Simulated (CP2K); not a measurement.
# CH6Si (methylsilane) at MNDO, part 2 of 2

CP2K 2026.2. Earlier steps stand in the parts before.

## 3. The doublet anion at the same level

The input, run.inp:

```
&FORCE_EVAL
  METHOD QUICKSTEP
  &DFT
    CHARGE -1
    MULTIPLICITY 2
    LSD T
    ! Quickstep
    &QS
      METHOD MNDO
      EPS_DEFAULT 1.0E-10
      &SE
        &COULOMB
          CUTOFF [angstrom] 50
          RC_RANGE [angstrom] 0
        &END COULOMB
        &EXCHANGE
          CUTOFF [angstrom] 50
          RC_RANGE [angstrom] 0
        &END EXCHANGE
      &END SE
    &END QS
    &POISSON
      PERIODIC NONE
      POISSON_SOLVER ANALYTIC
    &END POISSON
    ! SCF settings
    &SCF
      SCF_GUESS ATOMIC
      EPS_SCF 1.0E-06
      MAX_SCF 150
      ADDED_MOS 4
      &DIAGONALIZATION
        ALGORITHM STANDARD
      &END DIAGONALIZATION
      &MIXING
        METHOD DIRECT_P_MIXING
        ALPHA 0.4
      &END MIXING
    &END SCF
    ! extra output
    &PRINT
      &MOMENTS
        PERIODIC F
        REFERENCE COM
        MAX_MOMENT 1
      &END MOMENTS
      &MO ON
        ENERGIES T
        OCCUPATION_NUMBERS T
        NDIGITS 6
        &EACH
          QS_SCF 0
        &END EACH
        ADD_LAST NUMERIC
      &END MO
      &HIRSHFELD OFF
      &END HIRSHFELD
    &END PRINT
  &END DFT
  ! atoms, cell and kinds
  &SUBSYS
    ! box in angstrom
    &CELL
      ABC 18.8 18.9 19.4
      PERIODIC NONE
    &END CELL
    &COORD
      C      9.039090     9.862760     8.695590
      Si     9.387420     9.402320    10.501350
      H      7.987370     9.739520     8.452880
      H      9.608820     9.238670     8.012430
      H      9.303890    10.897040     8.493920
      H      8.600610    10.263140    11.387570
      H     10.812630     9.583590    10.786480
      H      9.019850     8.002960    10.730030
    &END COORD
  &END SUBSYS
  &PRINT
    &FORCES ON
    &END FORCES
  &END PRINT
&END FORCE_EVAL
&GLOBAL
  PROJECT run
  RUN_TYPE ENERGY_FORCE
  PRINT_LEVEL MEDIUM
&END GLOBAL
```

Command:

```console
$ OMP_NUM_THREADS=1 cp2k.psmp -i run.inp -o run.out
```

Output:

```text
CP2K| version string:                                       CP2K version 2026.2
 CP2K| Input file name                                                   run.inp

 GLOBAL| Basis set file name                                           BASIS_SET
 GLOBAL| Potential file name                                           POTENTIAL
 GLOBAL| Coordinate file name                                      __STD_INPUT__
 GLOBAL| Method name                                                        CP2K
 GLOBAL| Project name                                                        run
 GLOBAL| Run type                                                   ENERGY_FORCE
 GLOBAL| FFT library                                                       FFTW3
 GLOBAL| Diagonalization library                                       ScaLAPACK
 GLOBAL| Global print level                                               MEDIUM
 GLOBAL| Total number of message passing processes                             1
 GLOBAL| Number of threads for this process                                    1
 GLOBAL| CPU model name                                                  UNKNOWN

 CELL| Volume [angstrom^3]:                                          6893.208000
 CELL| Vector a [angstrom]:      18.800     0.000     0.000   |a| =    18.800000
 CELL| Vector b [angstrom]:       0.000    18.900     0.000   |b| =    18.900000
 CELL| Vector c [angstrom]:       0.000     0.000    19.400   |c| =    19.400000
 CELL| Angle (b,c), alpha [degree]:                                    90.000000
 CELL| Angle (a,c), beta  [degree]:                                    90.000000
 CELL| Angle (a,b), gamma [degree]:                                    90.000000
 CELL| Numerically orthorhombic:                                             YES
 CELL| Periodicity                                                          NONE

 GENERATE|  Preliminary Number of Bonds generated:                             0
 GENERATE|  Achieved consistency in connectivity generation.

                                   2008 - 2015

 SEMIEMPIRICAL|                             Coulomb Integral cutoff/taper values
 SEMIEMPIRICAL| Cutoff [a.u.]                                             94.486
 SEMIEMPIRICAL| Taper  [a.u.]                                             94.486
 SEMIEMPIRICAL| Range  [a.u.]                                              0.000

 SEMIEMPIRICAL|                            Exchange Integral cutoff/taper values
 SEMIEMPIRICAL| Cutoff [a.u.]                                             94.486
 SEMIEMPIRICAL| Taper  [a.u.]                                             94.486
 SEMIEMPIRICAL| Range  [a.u.]                                              0.000

 ATOMIC KIND INFORMATION

  1. Atomic kind: C                                     Number of atoms:       1

     Orbital Basis Set                                             Carbon_STO-6G

       Number of orbital shell sets:                                           2
       Number of orbital shells:                                               2
       Number of primitive Cartesian functions:                               12
       Number of Cartesian basis functions:                                    4
       Number of spherical basis functions:                                    4
       Norm type:                                                              2

     AE Potential information for                                         Carbon
       Gaussian exponent of the core charge distribution:               3.373250
       Electronic configuration (s p d ...):                       2   2   0   0

  2. Atomic kind: Si                                    Number of atoms:       1

     Orbital Basis Set                                            Silicon_STO-6G

       Number of orbital shell sets:                                           2
       Number of orbital shells:                                               2
       Number of primitive Cartesian functions:                               12
       Number of Cartesian basis functions:                                    4
       Number of spherical basis functions:                                    4
       Norm type:                                                              2

     AE Potential information for                                        Silicon
       Gaussian exponent of the core charge distribution:               1.623245
       Electronic configuration (s p d ...):                       2   2   0   0

  3. Atomic kind: H                                     Number of atoms:       6

     Orbital Basis Set                                           Hydrogen_STO-6G

       Number of orbital shell sets:                                           1
       Number of orbital shells:                                               1
       Number of primitive Cartesian functions:                                6
       Number of Cartesian basis functions:                                    1
       Number of spherical basis functions:                                    1
       Norm type:                                                              2

     AE Potential information for                                       Hydrogen
       Gaussian exponent of the core charge distribution:              12.500000
       Electronic configuration (s p d ...):                       1   0   0   0

 MOLECULE KIND INFORMATION

 All atoms are their own molecule, skipping detailed information

 TOTAL NUMBERS AND MAXIMUM NUMBERS

  Total number of            - Atomic kinds:                                   3
                             - Atoms:                                          8
                             - Shell sets:                                    10
                             - Shells:                                        10
                             - Primitive Cartesian functions:                 60
                             - Cartesian basis functions:                     14
                             - Spherical basis functions:                     14

  Maximum angular momentum of the orbital basis functions:                     1

 MODULE QUICKSTEP: ATOMIC COORDINATES IN ANGSTROM

   Atom Kind Element         X             Y             Z       Z(eff)     Mass
      1    1 C     6      9.039090      9.862760      8.695590   4.0000  12.0107
      2    2 Si   14      9.387420      9.402320     10.501350   4.0000  28.0855
      3    3 H     1      7.987370      9.739520      8.452880   1.0000   1.0079
      4    3 H     1      9.608820      9.238670      8.012430   1.0000   1.0079
      5    3 H     1      9.303890     10.897040      8.493920   1.0000   1.0079
      6    3 H     1      8.600610     10.263140     11.387570   1.0000   1.0079
      7    3 H     1     10.812630      9.583590     10.786480   1.0000   1.0079
      8    3 H     1      9.019850      8.002960     10.730030   1.0000   1.0079

 SCF PARAMETERS         Density guess:                                    ATOMIC
                        --------------------------------------------------------
                        max_scf:                                             150
                        max_scf_history:                                       0
                        max_diis:                                              4
                        --------------------------------------------------------
                        eps_scf:                                        1.00E-06
                        eps_scf_history:                                0.00E+00
                        eps_diis:                                       1.00E-01
                        eps_eigval:                                     1.00E-05
                        --------------------------------------------------------
                        level_shift [a.u.]:                             0.000000
                        added MOs                                         4    4
                        --------------------------------------------------------
                        Mixing method:                           DIRECT_P_MIXING
                        --------------------------------------------------------
                        No outer SCF

 PW_GRID| Information for grid number                                          1
 PW_GRID| Cutoff [a.u.]                                                      1.0
 PW_GRID| spherical cutoff:                                                   NO
 PW_GRID|   Bounds   1             -7       7                Points:          15
 PW_GRID|   Bounds   2             -9       8                Points:          18
 PW_GRID|   Bounds   3             -9       8                Points:          18
 PW_GRID| Volume element (a.u.^3)   9.572         Volume (a.u.^3)     46517.6739
 PW_GRID| Grid span                                                    FULLSPACE

 POISSON| Solver                                                        ANALYTIC
 POISSON| Periodicity                                                       NONE

 Extrapolation method: initial_guess

 Spin 1

 Number of electrons:                                                          8
 Number of occupied orbitals:                                                  8
 Number of molecular orbitals:                                                12

 Spin 2

 Number of electrons:                                                          7
 Number of occupied orbitals:                                                  7
 Number of molecular orbitals:                                                11

 Number of orbital functions:                                                 14
 Number of independent orbital functions:                                     14

 SCF WAVEFUNCTION OPTIMIZATION

  Step     Update method      Time    Convergence         Total energy    Change
  ------------------------------------------------------------------------------
     1 P_Mix/Diag. 0.40E+00    0.0     0.41494312        -7.4313184035 -7.43E+00
     2 P_Mix/Diag. 0.40E+00    0.0     0.25174454        -8.5524386168 -1.12E+00
     3 P_Mix/Diag. 0.40E+00    0.0     0.15213002        -9.4128123961 -8.60E-01
     4 P_Mix/Diag. 0.40E+00    0.0     0.09187702        -9.9977728553 -5.85E-01
     5 DIIS/Diag.  0.45E-02    0.0     0.09264741       -10.3739544834 -3.76E-01
     6 DIIS/Diag.  0.26E-02    0.0     0.00712890       -10.9758059280 -6.02E-01
     7 DIIS/Diag.  0.18E-02    0.0     0.02005807       -10.9758106984 -4.77E-06
     8 DIIS/Diag.  0.43E-02    0.0     0.02945699       -10.9755581049  2.53E-04
     9 DIIS/Diag.  0.12E-01    0.0     0.05018833       -10.9737647858  1.79E-03
    10 DIIS/Diag.  0.72E-03    0.0     0.00639199       -10.9760211378 -2.26E-03
[... 98 lines of further cycles ...]
   109 DIIS/Diag.  0.77E-06    0.0     0.00000107       -10.9764025602 -4.16E-12
   110 DIIS/Diag.  0.76E-06    0.0     0.00000106       -10.9764025602 -4.09E-12
   111 DIIS/Diag.  0.75E-06    0.0     0.00000105       -10.9764025602 -4.02E-12
   112 DIIS/Diag.  0.75E-06    0.0     0.00000104       -10.9764025602 -3.95E-12
   113 DIIS/Diag.  0.74E-06    0.0     0.00000103       -10.9764025602 -3.89E-12
   114 DIIS/Diag.  0.74E-06    0.0     0.00000103       -10.9764025602 -3.83E-12
   115 DIIS/Diag.  0.73E-06    0.0     0.00000102       -10.9764025602 -3.76E-12
   116 DIIS/Diag.  0.72E-06    0.0     0.00000101       -10.9764025602 -3.69E-12
   117 DIIS/Diag.  0.72E-06    0.0     0.00000100       -10.9764025603 -3.63E-12
   118 DIIS/Diag.  0.71E-06    0.0     0.00000099       -10.9764025603 -3.58E-12

  *** SCF run converged in   118 steps ***

  Core-core repulsion energy [eV]:                            514.30516347379910
  Core Hamiltonian energy [eV]:                              -431.08682166029416
  Two-electron integral energy [eV]:                         -763.80289048936845
  Electronic energy [eV]:                                    -812.98826690497833

  Total energy [eV]:                                         -298.68310343117923

  Atomic reference energy [eV]:                               300.44454835288241
  Heat of formation [kcal/mol]:                                40.61988808849711

 MO| ALPHA EIGENVALUES AND OCCUPATION NUMBERS
 MO|
 MO|  Index      Eigenvalue [a.u.]        Eigenvalue [eV]             Occupation
 MO|      1              -0.944918             -25.712517               1.000000
 MO|      2              -0.433901             -11.807052               1.000000
 MO|      3              -0.325739              -8.863798               1.000000
 MO|      4              -0.325447              -8.855850               1.000000
 MO|      5              -0.192188              -5.229712               1.000000
 MO|      6              -0.190886              -5.194269               1.000000
 MO|      7              -0.157236              -4.278602               1.000000
 MO|      8               0.069041               1.878704               1.000000
 MO|      9               0.307849               8.377007               0.000000
 MO|     10               0.311059               8.464354               0.000000
 MO|     11               0.339736               9.244696               0.000000
 MO|     12               0.351349               9.560687               0.000000
 MO| Sum:                                                               8.000000
 MO| E(Fermi):            0.069041 a.u.          1.878704 eV
 MO| Band gap:            0.238808 a.u.          6.498303 eV

 MO| BETA EIGENVALUES AND OCCUPATION NUMBERS
 MO|
 MO|  Index      Eigenvalue [a.u.]        Eigenvalue [eV]             Occupation
 MO|      1              -0.944648             -25.705177               1.000000
 MO|      2              -0.425591             -11.580928               1.000000
 MO|      3              -0.325930              -8.868994               1.000000
 MO|      4              -0.325042              -8.844830               1.000000
 MO|      5              -0.191692              -5.216207               1.000000
 MO|      6              -0.191332              -5.206412               1.000000
 MO|      7              -0.133497              -3.632644               1.000000
 MO|      8               0.313553               8.532213               0.000000
 MO|      9               0.315170               8.576215               0.000000
 MO|     10               0.335474               9.128710               0.000000
 MO|     11               0.353867               9.629218               0.000000
 MO| Sum:                                                               7.000000
 MO| E(Fermi):           -0.133497 a.u.         -3.632644 eV
 MO| Band gap:            0.447050 a.u.         12.164857 eV

 POPULATION ANALYSIS

 # Atom  Element  Kind  Atomic population (alpha,beta)   Net charge  Spin moment
      1     C        1           2.068632     2.114978    -0.183610    -0.046346
      2     Si       2           2.061524     1.341923     0.596554     0.719601
      3     H        3           0.529929     0.524945    -0.054873     0.004984
      4     H        3           0.529953     0.524942    -0.054895     0.005011
      5     H        3           0.544071     0.528133    -0.072205     0.015938
      6     H        3           0.673303     0.693030    -0.366333    -0.019727
      7     H        3           0.673440     0.693023    -0.366462    -0.019583
      8     H        3           0.919149     0.579027    -0.498175     0.340122
 # Total charge and spin         8.000000     7.000000    -1.000000

 SE_DIPOLE| Dipole type                                             non-periodic
 SE_DIPOLE| Moment [a.u.]           0.02282311      -0.82146017       1.01110323
 SE_DIPOLE| Moment [Debye]          0.05801054      -2.08794328       2.56996783
 SE_DIPOLE| Derivative [a.u.]       0.00000000       0.00000000       0.00000000

 ENERGY| Total FORCE_EVAL ( QS ) energy [hartree]            -10.976402560258261

 FORCES| Atomic forces [hartree/bohr]
 FORCES|   Atom     x               y               z               |f|
 FORCES|      1  8.14606626E-03 -1.35656519E-02  4.48518144E-02   4.75612296E-02
 FORCES|      2  6.24468916E-03  4.20775554E-02 -2.46453932E-02   4.91621015E-02
 FORCES|      3 -1.59200589E-02 -1.54899508E-03 -2.90431965E-03   1.62567751E-02
 FORCES|      4  9.04168365E-03 -9.18381692E-03 -9.58589659E-03   1.60618788E-02
 FORCES|      5  4.54031958E-03  1.75848204E-02 -3.26044051E-03   1.84518531E-02
 FORCES|      6  5.70222119E-03 -1.30915772E-02 -8.69483476E-03   1.67183992E-02
 FORCES|      7 -1.49667392E-02 -6.74467847E-03 -3.03669120E-03   1.66947736E-02
 FORCES|      8 -2.78818166E-03 -1.55276563E-02  7.27576154E-03   1.73729322E-02
 FORCES| Sum    -2.08166817E-16 -2.35922393E-16  2.22044605E-16
 FORCES| Total atomic force                                       3.85092983E-16

 MEMORY| Estimated peak process memory [MiB]                                 138

 -------------------------------------------------------------------------------
 ----                             MULTIGRID INFO                            ----
 -------------------------------------------------------------------------------
 total grid count     :           930              cutoff [a.u.]            1.00

 -------------------------------------------------------------------------------
 -                                                                             -
 -                                T I M I N G                                  -
 -                                                                             -
 -------------------------------------------------------------------------------
 SUBROUTINE                       CALLS  ASD         SELF TIME        TOTAL TIME
                                MAXIMUM       AVERAGE  MAXIMUM  AVERAGE  MAXIMUM
 CP2K                                 1  1.0    0.002    0.002    0.209    0.209
 qs_forces                            1  2.0    0.000    0.000    0.203    0.203
 qs_energies                          1  3.0    0.000    0.000    0.202    0.202
 scf_env_do_scf                       1  4.0    0.000    0.000    0.200    0.200
 scf_env_do_scf_inner_loop          118  5.0    0.004    0.004    0.200    0.200
 qs_scf_new_mos                     118  6.0    0.001    0.001    0.147    0.147
 calculate_dm_sparse                236  7.0    0.001    0.001    0.096    0.096
 cp_dbcsr_plus_fm_fm_t              236  8.0    0.001    0.001    0.095    0.095
 dbcsr_multiply_generic             236  9.0    0.005    0.005    0.072    0.072
 qs_ks_update_qs_env                118  6.0    0.000    0.000    0.042    0.042
 rebuild_ks_matrix                  119  7.0    0.000    0.000    0.040    0.040
 build_se_fock_matrix               119  8.0    0.001    0.001    0.040    0.040
 make_m2s                           472 10.0    0.003    0.003    0.038    0.038
 build_fock_matrix_coulomb          119  9.0    0.005    0.005    0.033    0.033
 dbcsr_finalize                    4063 11.3    0.007    0.007    0.024    0.024
 -------------------------------------------------------------------------------

 -------------------------------------------------------------------------------
```

Run time: 0.4 s. Hardware: 1 thread of Arm Neoverse V2, shared host.

## 4. Outcome

The summary covers parts 1 to 2.

At MNDO:

| quantity | value |
| --- | --- |
| singlet CH6Si: total energy | -11.05119 Eh |
| singlet CH6Si: dipole moment | 0.07 D |
| singlet CH6Si: HOMO energy | -11.21 eV |
| singlet CH6Si: LUMO energy | 2.18 eV |
| singlet CH6Si: HOMO–LUMO gap | 13.39 eV |
| singlet CH6Si: heat of formation at this unrelaxed shape | -6.3 kcal/mol |
| singlet CH6Si: largest force on an atom | 2.502 eV/Å |
| doublet anion: total energy | -10.97640 Eh |
| doublet anion: HOMO energy (highest over α and β) | 1.88 eV |
| doublet anion: LUMO energy (lowest over α and β) | 8.38 eV |
| doublet anion: heat of formation at this unrelaxed shape | 40.6 kcal/mol |
| doublet anion: largest force on an atom | 2.528 eV/Å |
| vertical electron affinity (to the doublet anion) | -2.035 eV |

In words: The anion lies 2.04 eV (47 kcal/mol) above the neutral: the electron isn't bound at this level. The largest force (singlet CH6Si) is 2.50 eV/Å: the shape isn't a stationary point for this species at this level. The HOMO (doublet anion) lies at positive energy, 1.88 eV: the electron is unbound at this level or held by a compact basis; values depend on the basis.
